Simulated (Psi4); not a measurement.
# BHLYP/cc-pVDZ run of C2H6Si (SMILES CC[SiH]), part 2 of 2

Psi4 1.11. The steps go on from the part before.

## (3) The distorted shape: a single-point energy at BHLYP/cc-pVDZ

c2h6si.dat reads:

```
memory 2.2 GB

molecule {
  0 1
  C
  C 1 R2
  Si 2 R3 1 A3
  H 1 R4 2 A4 3 D4
  H 1 R5 4 A5 2 D5
  H 1 R6 5 A6 4 D6
  H 2 R7 1 A7 6 D7
  H 2 R8 7 A8 1 D8
  H 3 R9 2 A9 7 D9

  R2 = 1.523047
  R3 = 2.4577
  A3 = 120.95916
  R4 = 1.093904
  A4 = 112.04433
  D4 = -172.59995
  R5 = 1.092875
  A5 = 107.14328
  D5 = 122.07413
  R6 = 1.091995
  A6 = 107.25916
  D6 = -115.90627
  R7 = 1.095073
  A7 = 111.66655
  D7 = 176.02015
  R8 = 1.111173
  A8 = 104.09712
  D8 = 118.34492
  R9 = 1.532451
  A9 = 94.70986
  D9 = 164.89205
  symmetry c1
}

set globals {
  basis                cc-pVDZ
  puream               true
  e_convergence        1e-09
  d_convergence        1e-08
  scf_type             pk
  dft_radial_points    99
  dft_spherical_points 590
}

result, w = energy("bhhlyp", return_wfn=True)
oeprop(w, "DIPOLE", "WIBERG_LOWDIN_INDICES", "LOWDIN_CHARGES", title="BHHLYP")
```

The run is started by

```bash
$ psi4 -i c2h6si.dat -o c2h6si.out -n 1
```

c2h6si.out:

```text
Psi4 1.11 release

   => Loading Basis Set <=

    Name: CC-PVDZ
    Role: ORBITAL
    Keyword: BASIS

         ---------------------------------------------------------
                                   SCF
                              RKS Reference
                        1 Threads,   2098 MiB Core
         ---------------------------------------------------------

  ==> Geometry <==

    Molecular point group: c1
    Full point group: C1

    Geometry (in Angstrom), charge = 0, multiplicity = 1:

       Center              X                  Y                   Z               Mass
    ------------   -----------------  -----------------  -----------------  -----------------
         C           -0.017511963082     1.047595899254    -1.734889197170    12.000000000000
         C           -0.017511963082     1.047595899254    -0.211842197170    12.000000000000
         SI          -0.017511963082    -1.059965899611     1.052464946671    27.976926534650
         H            0.113078990665     2.053083676143    -2.145457455248     1.007825032230
         H           -0.960321994691     0.659066568159    -2.127992197417     1.007825032230
         H            0.781849751734     0.414487633029    -2.125590940382     1.007825032230
         H           -0.769523786029     1.733307257129     0.192463413920     1.007825032230
         H            0.947019452832     1.451711800275     0.163757220008     1.007825032230
         H            0.791048419713    -1.834405054434     0.006099728283     1.007825032230

  Running in c1 symmetry.

  Rotational constants: A =      0.93936  B =      0.11871  C =      0.11036 [cm^-1]
  Rotational constants: A =  28161.33810  B =   3558.94418  C =   3308.65025 [MHz]
  Nuclear repulsion =   85.783080337855580

  Charge       = 0
  Multiplicity = 1
  Electrons    = 32
  Nalpha       = 16
  Nbeta        = 16

  ==> Algorithm <==

  SCF Algorithm Type is PK.
  DIIS enabled.
  MOM disabled.
  Fractional occupation disabled.
  Guess Type is SAD.
  Energy threshold   = 1.00e-09
  Density threshold  = 1.00e-08
  Integral threshold = 1.00e-12

  ==> Primary Basis <==

  Basis Set: CC-PVDZ
    Blend: CC-PVDZ
    Number of shells: 38
    Number of basis functions: 76
    Number of Cartesian functions: 79
    Spherical Harmonics?: true
    Max angular momentum: 2

  ==> DFT Potential <==

   => LibXC <=

    Version 7.1.2

   => Composite Functional: BHANDHLYP <=

    BHandHLYP Hyb-GGA Exchange-Correlation Functional

    Defined through Gaussian implementation.

    Deriv               =              1
    GGA                 =           TRUE
    Meta                =          FALSE

    Exchange Hybrid     =           TRUE
    MP2 Hybrid          =          FALSE

   => Exchange Functionals <=

    0.5000         Becke 88

   => Exact (HF) Exchange <=

    0.5000               HF

   => Correlation Functionals <=

    1.0000   Lee, Yang & Parr

   => LibXC Density Thresholds  <==

    XC_HYB_GGA_XC_BHANDHLYP:  1.00E-15

   => Molecular Quadrature <=

    Radial Scheme          =       TREUTLER
    Pruning Scheme         =           NONE
    Nuclear Scheme         =       TREUTLER

    Blocking Scheme        =         OCTREE
    BS radius alpha        =              1
    Pruning alpha          =              1
    Radial Points          =             99
    Spherical Points       =            590
    Total Points           =         498135
    Total Blocks           =           3560
    Max Points             =            256
    Max Functions          =             76
    Weights Tolerance      =       1.00E-15

  ==> Integral Setup <==

  Using in-core PK algorithm.
   Calculation information:
      Number of atoms:                   9
      Number of AO shells:              38
      Number of primitives:            124
      Number of atomic orbitals:        79
      Number of basis functions:        76

      Integral cutoff                 1.00e-12
      Number of threads:                 1

  Performing in-core PK
  Using 8564402 doubles for integral storage.
  We computed 273448 shell quartets total.
  Whereas there are 274911 unique shell quartets.

  ==> DiskJK: Disk-Based J/K Matrices <==

    J tasked:                  Yes
    K tasked:                  Yes
    wK tasked:                  No
    Memory [MiB]:              531
    Schwarz Cutoff:          1E-12

  Cached 100.0% of DFT collocation blocks in 1.017 [GiB].

  Minimum eigenvalue in the overlap matrix is 7.4495664129E-03.
  Reciprocal condition number of the overlap matrix is 1.3870570175E-03.
    Using symmetric orthogonalization.

  ==> Pre-Iterations <==

  SCF Guess: Superposition of Atomic Densities via on-the-fly atomic UHF (no occupation information).

   -------------------------
    Irrep   Nso     Nmo
   -------------------------
     A         76      76
   -------------------------
    Total      76      76
   -------------------------

  ==> Iterations <==

                        Total Energy        Delta E     RMS |[F,P]|

   @RKS iter SAD:  -368.19761858981576   -3.68198e+02   0.00000e+00
   @RKS iter   1:  -368.91883918331041   -7.21221e-01   8.10368e-03 ADIIS/DIIS
   @RKS iter   2:  -368.80965833572185    1.09181e-01   9.49755e-03 ADIIS/DIIS
   @RKS iter   3:  -369.14595606692507   -3.36298e-01   7.97186e-04 ADIIS/DIIS
   @RKS iter   4:  -369.14819463330423   -2.23857e-03   4.60595e-04 ADIIS/DIIS
   @RKS iter   5:  -369.14887264197830   -6.78009e-04   7.67289e-05 DIIS
   @RKS iter   6:  -369.14890119664096   -2.85547e-05   1.70594e-05 DIIS
   @RKS iter   7:  -369.14890290092683   -1.70429e-06   3.05395e-06 DIIS
   @RKS iter   8:  -369.14890300587035   -1.04944e-07   9.10905e-07 DIIS
   @RKS iter   9:  -369.14890302999669   -2.41263e-08   3.44882e-07 DIIS
   @RKS iter  10:  -369.14890303559912   -5.60243e-09   1.20932e-07 DIIS
   @RKS iter  11:  -369.14890303622434   -6.25221e-10   2.80492e-08 DIIS
   @RKS iter  12:  -369.14890303624009   -1.57456e-11   6.17853e-09 DIIS
  Energy and wave function converged.

  ==> Post-Iterations <==

   Electrons on quadrature grid:
      Ntotal   =   31.9999988947 ; deviation = -1.105e-06

    Orbital Energies [Eh]
    ---------------------

    Doubly Occupied:

       1A    -67.196922     2A    -10.591702     3A    -10.578705
       4A     -5.644405     5A     -3.909867     6A     -3.904026
       7A     -3.901995     8A     -0.843321     9A     -0.682744
      10A     -0.546000    11A     -0.491812    12A     -0.465690
      13A     -0.420104    14A     -0.392069    15A     -0.327228
      16A     -0.256851

    Virtual:

      17A     -0.071604    18A      0.031855    19A      0.104875
      20A      0.116429    21A      0.160015    22A      0.170936
      23A      0.192524    24A      0.203190    25A      0.285445
      26A      0.313649    27A      0.356330    28A      0.360143
      29A      0.377031    30A      0.391617    31A      0.407366
      32A      0.414171    33A      0.494395    34A      0.521206
      35A      0.532282    36A      0.566815    37A      0.609571
      38A      0.675599    39A      0.689192    40A      0.737405
      41A      0.743906    42A      0.751102    43A      0.756803
      44A      0.790367    45A      0.794444    46A      0.862314
      47A      1.021640    48A      1.048265    49A      1.131251
      50A      1.316967    51A      1.329721    52A      1.414882
      53A      1.507067    54A      1.529947    55A      1.557641
      56A      1.584417    57A      1.685837    58A      1.719726
      59A      1.740322    60A      1.763580    61A      1.769828
      62A      1.813391    63A      1.820219    64A      1.909468
      65A      1.974526    66A      2.042901    67A      2.090408
      68A      2.150406    69A      2.253069    70A      2.326586
      71A      2.346059    72A      2.547541    73A      2.566155
      74A      2.629982    75A      2.653690    76A      2.734900

    Final Occupation by Irrep:
              A
    DOCC [    16 ]
    NA   [    16 ]
    NB   [    16 ]

  @RKS Final Energy:  -369.14890303624009

   => Energetics <=

    Nuclear Repulsion Energy =             85.7830803378555800
    One-Electron Energy =                -677.0421550977075640
    Two-Electron Energy =                 239.5644786903110059
    DFT Exchange-Correlation Energy =     -17.4543069666990860
    Empirical Dispersion Energy =           0.0000000000000000
    VV10 Nonlocal Energy =                  0.0000000000000000
    Total Energy =                       -369.1489030362400285

Computation Completed

Properties will be evaluated at   0.000000,   0.000000,   0.000000 [a0]

Properties computed using the SCF density matrix

 Multipole Moments:

 ------------------------------------------------------------------------------------
     Multipole            Electronic (a.u.)      Nuclear  (a.u.)        Total (a.u.)
 ------------------------------------------------------------------------------------

 L = 1.  Multiply by 2.5417464519 to convert [e a0] to [Debye]
 Dipole X            :         -0.7856412            0.8462946            0.0606533
 Dipole Y            :         -4.2655532            4.1741784           -0.0913748
 Dipole Z            :          5.6217510           -5.6362959           -0.0145449
 Magnitude           :                                                    0.1106333

 ------------------------------------------------------------------------------------

	total time  =         11 seconds =       0.18 minutes

Properties will be evaluated at   0.000000,   0.000000,   0.000000 [a0]

Properties computed using the BHHLYP density matrix

 Multipole Moments:

 ------------------------------------------------------------------------------------
     Multipole            Electronic (a.u.)      Nuclear  (a.u.)        Total (a.u.)
 ------------------------------------------------------------------------------------

 L = 1.  Multiply by 2.5417464519 to convert [e a0] to [Debye]
 Dipole X            :         -0.7856412            0.8462946            0.0606533
 Dipole Y            :         -4.2655532            4.1741784           -0.0913748
 Dipole Z            :          5.6217510           -5.6362959           -0.0145449
 Magnitude           :                                                    0.1106333

 ------------------------------------------------------------------------------------
  Lowdin Charges: (a.u.)
   Center  Symbol    Alpha    Beta     Spin     Total
       1     C     3.04221  3.04221  0.00000 -0.08442
       2     C     3.09331  3.09331  0.00000 -0.18661
       3    SI     6.86225  6.86225  0.00000  0.27550
       4     H     0.48756  0.48756  0.00000  0.02488
       5     H     0.48887  0.48887  0.00000  0.02226
       6     H     0.48769  0.48769  0.00000  0.02462
       7     H     0.49326  0.49326  0.00000  0.01349
       8     H     0.49238  0.49238  0.00000  0.01524
       9     H     0.55247  0.55247  0.00000 -0.10495

  Total alpha = 16.00000, Total beta = 16.00000, Total charge = -0.00000

  Wiberg Bond Indices using Orthogonal Lowdin Orbitals:

  Irrep: 1 Size: 9 x 9

                 1                   2                   3                   4                   5

    1     0.00000000000000     1.14653953510218     0.04341146789780     0.95669146562216     0.96646870710560
    2     1.14653953510218     0.00000000000000     0.94157879984070     0.04786025022530     0.04978490508796
    3     0.04341146789780     0.94157879984070     0.00000000000000     0.02444524478196     0.00351905637202
    4     0.95669146562216     0.04786025022530     0.02444524478196     0.00000000000000     0.03885495509931
    5     0.96646870710560     0.04978490508796     0.00351905637202     0.03885495509931     0.00000000000000
    6     0.96592875074701     0.05013812588053     0.00424961317215     0.03822414469349     0.03913824730185
    7     0.05121637222383     0.98406591083766     0.02941571646747     0.00312433931168     0.00312370613437
    8     0.05140939760661     0.97026075718935     0.04346952758086     0.00319193121768     0.01181185134893
    9     0.00116399322939     0.01121096635062     1.05151625382145     0.00020141270744     0.00007490393655

                 6                   7                   8                   9

    1     0.96592875074701     0.05121637222383     0.05140939760661     0.00116399322939
    2     0.05013812588053     0.98406591083766     0.97026075718935     0.01121096635062
    3     0.00424961317215     0.02941571646747     0.04346952758086     1.05151625382145
    4     0.03822414469349     0.00312433931168     0.00319193121768     0.00020141270744
    5     0.03913824730185     0.00312370613437     0.01181185134893     0.00007490393655
    6     0.00000000000000     0.01127353066583     0.00328248773858     0.00089106283389
    7     0.01127353066583     0.00000000000000     0.04129318396065     0.00198061002862
    8     0.00328248773858     0.04129318396065     0.00000000000000     0.00050489583340
    9     0.00089106283389     0.00198061002862     0.00050489583340     0.00000000000000

  Atomic Valences:

 #  #
 Irrep: 1
      1:    4.182829689534588
      2:    4.201439250514304
      3:    2.141605679934391
      4:    1.112593743659025
      5:    1.112776332386590
      6:    1.113125963033329
      7:    1.125493369630112
      8:    1.125224032476065
      9:    1.067544098741365

    Psi4 run time: 0:00:10.58
```

It took 12 s on 1 thread of Intel Xeon 6975P-C (Granite Rapids), shared host; peak memory 1.4 GiB.

## (4) What came out

This closing draws on all 2 parts.

At BHLYP/cc-pVDZ:

```
                                                          quantity          value
                                         first shape: total energy  -369.19169 Eh
                                        first shape: dipole moment         1.15 D
                                          first shape: HOMO energy       -7.11 eV
                                          first shape: LUMO energy       -1.42 eV
                                        first shape: HOMO–LUMO gap        5.69 eV
                             first shape: largest force on an atom     0.250 eV/Å
                                     distorted shape: total energy  -369.14890 Eh
                                    distorted shape: dipole moment         0.28 D
                                      distorted shape: HOMO energy       -6.99 eV
                                      distorted shape: LUMO energy       -1.95 eV
                                    distorted shape: HOMO–LUMO gap        5.04 eV
energy change with the C2–Si3 bond stretched from 1.891 to 2.458 Å       1.164 eV
```

What this shows: With the C2–Si3 bond stretched from 1.891 to 2.458 Å the energy rises by 1.16 eV (112 kJ/mol). The first shape isn't relaxed at this level, so the change isn't measured from a minimum. The largest force (first shape) is 0.25 eV/Å: the shape isn't a stationary point for this species at this level.
